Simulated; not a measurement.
# SiC, quintet: the ladder up to UCCSDT(Q)

Geometry: that of the SiC⁻, quartet, kept fixed.

```xyz
2

Si    0.0000    0.0000    0.0000
C     0.0000    0.0000    1.8177
```

Basis aug-cc-pVTZ. Correlated methods freeze the noble-gas cores, which leaves 8 electrons in 90 orbitals. R marks a restricted (for open shells ROHF) determinant, U an unrestricted one. Active spaces: valence = (8e, 8o) chosen from the atoms' valence shells.

Full CI isn't at hand for all of this; UCCSDT(Q) serves as the reference, and is uncertain by about the last step of the cluster series. The frozen core follows each run's orbitals, which can shift R against U totals by a few meV.

```
UHF ⟨S²⟩                          : 6.023
T1 diagnostic (RCCSD)             : 0.0488
largest doubles amplitude (RCCSD) : 0.056
T1 diagnostic (UCCSD)             : 0.0497
```

```tsv
level	E − E(UCCSDT(Q)) (kJ/mol)	share of correlation (%)	wall time
RHF	518.7	0.00	–
UHF	504.1	2.81	–
RMP2	116.2	77.59	–
UMP2	119.6	76.94	–
RCCSD	30.3	94.15	–
UCCSD	29.9	94.24	–
RCCSD(T)	6.8	98.70	20 s (H100)
UCCSD(T)	6.7	98.71	8 s (H100)
BCCD(T)	6.2	98.81	8 s (H100)
RCCSDT	1.7	99.67	–
UCCSDT	1.5	99.72	–
RCCSDT(Q)	0.3	99.94	12 s (H100)
CASSCF (valence space)	416.4	19.72	–
NEVPT2 (valence space)	92.4	82.18	4.3 s (H100)
MRCISD (valence space)	38.1	92.66	–
MRCISD+Q (valence space)	7.5	98.56	4.6 s (H100)
MRCISD+Q(relaxed) (valence space)	1.4	99.73	6 s (H100)
```

The correlation energy at UCCSDT(Q), counted from RHF, is -5.376 eV. That run took 8.5 s on 2 threads of AMD EPYC 7R13 with a shared H100 80 GB, shared host.

Times hold each run's SCF and search for its determinant on a shared host, so for small cases they say little of a method's own cost.

Natural occupations of CASSCF (valence space) about the gap: 1.983 1.930 1.015 1.002 0.999 0.983 0.066 0.022; effectively unpaired electrons, Σ n²(2−n)², 4.04.
